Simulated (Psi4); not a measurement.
# C3H2O (2-cyclopropen-1-one): PBE0/cc-pVDZ (sweep point 1)

Aim: the vertical singlet–triplet gap of C3H2O (2-cyclopropen-1-one) at PBE0/cc-pVDZ (sweep point 1), from 2 runs. The job is set up through a Python script.

Program for the calculation: Psi4 1.11.

## (1) The molecule

The species is C3H2O (6 atoms), meant as a singlet with charge 0. As SMILES, `O=c1cc1`. Geometry: relaxed at PBE0-D4/def2-TZVP.

Bond lengths: O1–C2 1.196 Å, C2–C3 1.424 Å, C2–C4 1.424 Å, C3–C4 1.339 Å, C3–H5 1.083 Å, C4–H6 1.083 Å. Angles: O1–C2–C3 152.0°, O1–C2–C4 152.0°, C3–C2–C4 56.1°, C2–C3–C4 62.0°, C2–C4–C3 62.0°, C2–C3–H5 154.0°, C4–C3–H5 144.1°, C2–C4–H6 154.0°, C3–C4–H6 144.1°.

## (2) The energy at PBE0/cc-pVDZ (sweep point 1)

c3h2o.py reads:

```python
import psi4

psi4.set_memory(1600000000)
psi4.set_num_threads(1)
psi4.set_output_file('run.log', False)

molecule = psi4.geometry("""
O     -0.03667958    -3.51632678     1.60968761
C     -0.01523119    -1.46062601     0.66862290
C      1.11323766     0.43348428    -0.87356370
C     -1.09868677     0.96357135     0.23404258
H      2.57327786     1.17769622    -2.09857866
H     -2.53589908     2.40220095     0.45982706
units au
symmetry c1
""")

psi4.set_options({
    'basis': 'cc-pVDZ',
    'puream': True,
    'scf_type': 'pk',
    'dft_radial_points': 99,
    'dft_spherical_points': 590,
})

result, w = psi4.energy('pbe0', return_wfn=True)
print('E =', round(result, 9))
```

The run is started by

```sh
$ python c3h2o.py
```

run.log:

```text
[...]
  Running in c1 symmetry.
[...]
  Nuclear repulsion =   96.039462989063168
[...]
  Multiplicity = 1
[...]
  Nalpha       = 14
  Nbeta        = 14
[...]
    Number of basis functions: 66
[...]
   @RKS iter   1:  -190.28379092991540   -1.65491e-01   8.59074e-03 ADIIS/DIIS
[...]
   @RKS iter   8:  -190.44118773683775   -1.77614e-08   3.46764e-07 DIIS
[...]
    Orbital Energies [Eh]
    ---------------------
    Doubly Occupied:
       1A    -19.195238     2A    -10.339867     3A    -10.293513
       4A    -10.292697     5A     -1.068559     6A     -0.948809
       7A     -0.621414     8A     -0.601984     9A     -0.485257
      10A     -0.448384    11A     -0.438366    12A     -0.401484
      13A     -0.313832    14A     -0.249010
[...]
  @RKS Final Energy:  -190.44118773683775
   => Energetics <=
    Nuclear Repulsion Energy =             96.0394629890631677
    One-Electron Energy =                -447.8120858145859984
    Two-Electron Energy =                 180.5792686550873896
    DFT Exchange-Correlation Energy =     -19.2478335664023064
    Empirical Dispersion Energy =           0.0000000000000000
    VV10 Nonlocal Energy =                  0.0000000000000000
    Total Energy =                       -190.4411877368377475
[...]
 Multipole Moments:
 ------------------------------------------------------------------------------------
     Multipole            Electronic (a.u.)      Nuclear  (a.u.)        Total (a.u.)
 ------------------------------------------------------------------------------------
 L = 1.  Multiply by 2.5417464519 to convert [e a0] to [Debye]
 Dipole X            :         -0.0142291            0.0287115            0.0144824
 Dipole Y            :         -1.3633427            2.7504424            1.3870997
 Dipole Z            :          0.6240866           -1.2590672           -0.6349806
 Magnitude           :                                                    1.5256001
[...]
```

The script printed:

```text
E = -190.441187737
```

It took 12 s on 1 thread of Intel Xeon at 2.70GHz, shared host; peak memory 0.86 GiB.

## (3) The triplet, same level

job.py reads:

```python
import psi4

psi4.set_memory('1600 MB')
psi4.set_num_threads(1)
psi4.set_output_file('c3h2o.out', False)

m = psi4.geometry("""
0 3
O     -0.03667958    -3.51632678     1.60968761
C     -0.01523119    -1.46062601     0.66862290
C      1.11323766     0.43348428    -0.87356370
C     -1.09868677     0.96357135     0.23404258
H      2.57327786     1.17769622    -2.09857866
H     -2.53589908     2.40220095     0.45982706
units bohr
symmetry c1
""")

psi4.set_options({
    'basis': 'cc-pVDZ',
    'reference': 'uks',
    'puream': True,
    'scf_type': 'pk',
    'dft_radial_points': 99,
    'dft_spherical_points': 590,
    'maxiter': 100,
})

E, wfn = psi4.energy('pbe0', molecule=m, return_wfn=True)
print(f'total energy {E:.8f} hartree = {E * 27.211386:.5f} eV')
```

The run is started by

```sh
$ python job.py
```

c3h2o.out:

```text
[...]
  Running in c1 symmetry.
[...]
  Nuclear repulsion =   96.039462989063168
[...]
  Multiplicity = 3
[...]
  Nalpha       = 15
  Nbeta        = 13
[...]
    Number of basis functions: 66
[...]
   @UKS iter   1:  -190.11902877313059   -7.28539e-04   8.68923e-03 ADIIS/DIIS
[...]
   @UKS iter  10:  -190.30330833959701   -5.55283e-09   2.16020e-07 DIIS
[...]
   @S^2 Observed:                2.020669784E+00
[...]
    Orbital Energies [Eh]
    ---------------------
    Alpha Occupied:
       1A    -19.320461     2A    -10.378543     3A    -10.261666
       4A    -10.260942     5A     -1.170149     6A     -0.957445
       7A     -0.622422     8A     -0.598317     9A     -0.555481
      10A     -0.509962    11A     -0.493814    12A     -0.402701
      13A     -0.361437    14A     -0.330566    15A     -0.117646
    Alpha Virtual:
      16A      0.018567    17A      0.090290    18A      0.109361
      19A      0.172497    20A      0.193718    21A      0.222774
      22A      0.307393    23A      0.376324    24A      0.441710
      25A      0.454933    26A      0.527176    27A      0.535531
[...]
  @UKS Final Energy:  -190.30330833959701
   => Energetics <=
    Nuclear Repulsion Energy =             96.0394629890631677
    One-Electron Energy =                -447.0555955416569986
    Two-Electron Energy =                 179.9367877752945333
    DFT Exchange-Correlation Energy =     -19.2239635622977119
    Empirical Dispersion Energy =           0.0000000000000000
    VV10 Nonlocal Energy =                  0.0000000000000000
    Total Energy =                       -190.3033083395970095
[...]
 Multipole Moments:
 ------------------------------------------------------------------------------------
     Multipole            Electronic (a.u.)      Nuclear  (a.u.)        Total (a.u.)
 ------------------------------------------------------------------------------------
 L = 1.  Multiply by 2.5417464519 to convert [e a0] to [Debye]
 Dipole X            :         -0.0248959            0.0287115            0.0038156
 Dipole Y            :         -2.3869883            2.7504424            0.3634542
 Dipole Z            :          1.0926818           -1.2590672           -0.1663854
 Magnitude           :                                                    0.3997469
[...]
```

On the terminal:

```text
total energy -190.30330834 hartree = -5178.41678 eV
```

It took 16 s on 1 thread of Intel Xeon at 2.70GHz, shared host; peak memory 0.86 GiB.

## (4) Results

At PBE0/cc-pVDZ (sweep point 1):

```
                                        quantity          value
                           singlet: total energy  -190.44119 Eh
                          singlet: dipole moment         3.88 D
                            singlet: HOMO energy       -6.78 eV
                            singlet: LUMO energy       -0.91 eV
                          singlet: HOMO–LUMO gap        5.87 eV
                           triplet: total energy  -190.30331 Eh
                          triplet: dipole moment         1.02 D
     triplet: HOMO energy (highest over α and β)       -3.20 eV
                                   triplet: ⟨S²⟩          2.021
vertical energy of the triplet above the singlet       3.752 eV
```

**Reading.** At this shape the triplet lies 3.75 eV (362 kJ/mol) above the singlet.
